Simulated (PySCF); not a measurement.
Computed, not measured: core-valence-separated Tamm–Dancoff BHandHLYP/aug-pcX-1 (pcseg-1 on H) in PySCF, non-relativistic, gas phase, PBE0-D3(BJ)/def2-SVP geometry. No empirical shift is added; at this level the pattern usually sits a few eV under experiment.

Main lines of an unknown, eV (oscillator strength): C K: 286.9 (0.019), 286.9 (0.045), 287.2 (0.020), 287.3 (0.017), 287.5 (0.024); O K: 533.7 (0.020), 533.8 (0.019), 534.2 (0.009), 534.3 (0.011), 534.5 (0.013). Listed: the first five lines at most of each edge with a tenth or more of its strongest line's intensity; roots within 0.03 eV on the same or equivalent atoms are summed. Only the lowest roots were sought, and the top ones are left out.

Problem. Which candidate gives them?
A. `OC1COC1`
B. `CCC(=O)O`
C. `C1COCO1`
D. `CO[C@H]1CO1`

Solution. C. 

- `C1COCO1`: C K: 286.9 (0.019), 286.9 (0.045), 287.2 (0.020), 287.3 (0.017), 287.5 (0.024); O K: 533.7 (0.020), 533.8 (0.019), 534.2 (0.009), 534.3 (0.011), 534.5 (0.013). First C line listed at 286.9 eV, hole on the sp3 carbon bound to oxygen; first O line listed at 533.7 eV, hole on the cyclic ether oxygen.
- `CO[C@H]1CO1`: C K: 286.4 (0.048), 286.8 (0.029), 287.2 (0.012), 287.2 (0.012), 287.5 (0.035); O K: 533.0 (0.040), 534.0 (0.035), 534.1 (0.021), 534.9 (0.005), 535.2 (0.007). First C line listed at 286.4 eV, hole on the sp3 carbon bound to oxygen; first O line listed at 533.0 eV, hole on the epoxide oxygen.
- `OC1COC1`: C K: 286.4 (0.081), 287.0 (0.034), 287.0 (0.028), 287.3 (0.060), 287.6 (0.021); O K: 532.4 (0.024), 532.9 (0.013), 533.8 (0.039), 534.3 (0.008), 534.7 (0.008). First C line listed at 286.4 eV, hole on the sp3 carbon bound to oxygen; first O line listed at 532.4 eV, hole on the alcohol oxygen.
- `CCC(=O)O`: C K: 285.1 (0.088), 286.0 (0.014), 286.3 (0.027), 286.3 (0.022), 286.9 (0.030); O K: 529.6 (0.045), 533.3 (0.024), 533.4 (0.019), 535.4 (0.007). First C line listed at 285.1 eV, hole on the carboxylic acid carbon (1s→π*); first O line listed at 529.6 eV, hole on the acid carbonyl oxygen (1s→π*).

One conformer each; other structures than these candidates weren't tested.

Timing: 4 timed runs behind this (inputs of 11 atoms) took 8.8 to 36 s of wall time each, on one thread of Arm Neoverse V2 (where recorded). Some hosts were shared with other jobs, which can slow a run.
